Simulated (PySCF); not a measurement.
# Dipole moment and polarisability of `C=CPC`

Compound: C3H7P.
Geometry (PBE0-D3(BJ)/def2-SVP, Å), atoms numbered from 1 in this order:
```
atom  x, y, z in Å
C1     1.9840   -0.1771   -0.6430
C2     1.0041   -0.3369    0.2513
P3    -0.2680    0.8851    0.7033
C4    -1.8040   -0.0169    0.1778
H5     2.0541    0.7202   -1.2668
H6     2.7601   -0.9366   -0.7815
H7     0.9861   -1.2531    0.8576
H8    -0.1219    1.7224   -0.4454
H9    -1.7366   -0.4292   -0.8390
H10   -2.6592    0.6727    0.2370
H11   -1.9922   -0.8381    0.8857
```

Level: CAM-B3LYP/def2-SVPD (PySCF), static field, nuclei fixed, core orbitals frozen in the response. The polarisability tensor in these axes (au):

```
x    80.56  -3.43 -10.46
y    -3.43  58.84   0.64
z   -10.46   0.64  58.68
```

Task: Give the principal values, the mean and the anisotropy Δα = √{½[(α1 − α2)² + (α2 − α3)² + (α1 − α3)²]}.

Result: Principal values 54.37, 58.51 and 85.20 au; mean 66.03 au = 9.78 Å³ = 10.89 × 10⁻⁴⁰ C²·m²/J; Δα = 28.99 au (44 % of the mean).

Task: What is the dipole moment, and where does it point?

Result: (-0.37, -0.74, -0.83) D, 1.17 D in size, pointing from the negative to the positive side. Measured along this direction, the outermost atoms are P3 at the negative end and H9 at the positive end.

Task: In a dilute gas of rigid molecules at 250 K, how does the orientational term μ²/3kT compare with the electronic polarisability?

Result: In Gaussian units μ²/3kT = 13.27 Å³ against 9.78 Å³, a ratio of 1.36; the Debye molar polarisation (4π/3)N_A(α + μ²/3kT) is 58.2 cm³/mol, leaving out the vibrational part.

Task: Find the Langevin capture rate constant for O2+ (31.990 u) meeting this molecule (74.029 u), k = 2.342 × 10⁻⁹ cm³/s × √(α in Å³ / reduced mass in u).

Result: The reduced mass is 22.34 u, so k = 1.55 × 10⁻⁹ cm³/s. The formula leaves out the permanent dipole, which adds to the capture rate.

Task: Rayleigh depolarisation ratio (linearly polarised light, static tensor)?

Result: ρ = 3Δα²/(45ᾱ² + 4Δα²) = 2520.7/(196178 + 3361.0) = 0.0126.

One conformer (not necessarily the lowest) at the PBE0-D3(BJ)/def2-SVP geometry, without solvent, vibrations or thermal averaging.

The run behind these numbers computed excited states as well. The run took 15 s of wall time (grids of density and orbitals included) on one thread, Arm Neoverse V1 (aarch64), on a shared host, and the process peaked at 0.66 GiB of memory.
